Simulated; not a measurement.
The input, for the program:

```yaml
crystal:
  periodic: [false, false, false]
  atoms:
    - {symbol: B, position_ang: [1.193377, 0.064556, 0.049742]}
    - {symbol: H, position_ang: [1.193377, 0.014556, -0.000258]}
    - {symbol: H, position_ang: [-0.609294, 1.026213, -0.002837]}
    - {symbol: H, position_ang: [-0.584082, -1.040768, 0.003095]}
basis:
  gaussian: {orbitals: def2-TZVP}
total_charge: 1
magnetization: {spin_polarized: true, initial_magnetization: 1}
hamiltonian: {xc: {name: PBE0}}
correlation: {method: ccsdt_q_b, electrons: outside_noble_gas}
```

```sh
$ dft run in.yaml --threads 1 --pin off --events-out ev --progress --plain --max-ram 2393MiB
```

Q: What does the program do with this input?

A: Converged. The input was made wrong on purpose (atoms on top of each other), so the run isn't a sound calculation of what was asked.
```
621 factors; integrals over basis functions are off by at most 1.9e-7 eV
mean field evaluation 1: about 44.1353 eV, gradient 4.6e1 eV
mean field evaluation 2: about 44.2303 eV, gradient 4.6e1 eV
mean field evaluation 4: about 35.7689 eV, gradient 2.5e1 eV
mean field evaluation 8: about 27.0682 eV, gradient 9.7e-1 eV
mean field evaluation 16: about 26.8350 eV, gradient 1.7e-2 eV
mean field evaluation 32: about 26.7703 eV, gradient 2.7e-1 eV
mean field evaluation 64: about 26.8468 eV, gradient 8.0e-1 eV
mean field evaluation 96: about 26.9282 eV, gradient 1.1e0 eV
mean field evaluation 128: about 72.9649 eV, gradient 2.1e1 eV
a density is far from that of the atoms, so the factors are made again for it
642 factors; integrals over basis functions are off by at most 2.3e-7 eV
mean field evaluation 160: about 26.8624 eV, gradient 3.9e-1 eV
...
cycle  44  -3.76129278 eV  change    1.4e-6 eV  update   6.9e-7
cycle  45  -3.76129231 eV  change    4.7e-7 eV  update   5.3e-7
cycle  46  -3.76129193 eV  change    3.8e-7 eV  update   4.5e-7
cycle  47  -3.76129160 eV  change    3.3e-7 eV  update   3.8e-7
cycle  48  -3.76129130 eV  change    3.0e-7 eV  update   3.2e-7
cycle  49  -3.76129086 eV  change    4.4e-7 eV  update   2.8e-7
cycle  50  -3.76129054 eV  change    3.3e-7 eV  update   2.4e-7
cycle  51  -3.76129034 eV  change    2.0e-7 eV  update   2.1e-7
cycle  52  -3.76129005 eV  change    2.9e-7 eV  update   1.7e-7
cycle  53  -3.76128986 eV  change    1.9e-7 eV  update   1.6e-7
perturbative correction -0.02389573 eV, -0.0008781518 hartree
Total energy: 27.79625763 eV, 1.0214936271 hartree
```

Timing: the run behind this (4 atoms in its input) took 36 s of wall time on one thread of Arm Neoverse V2. The host was shared with other jobs. The program was a development build.
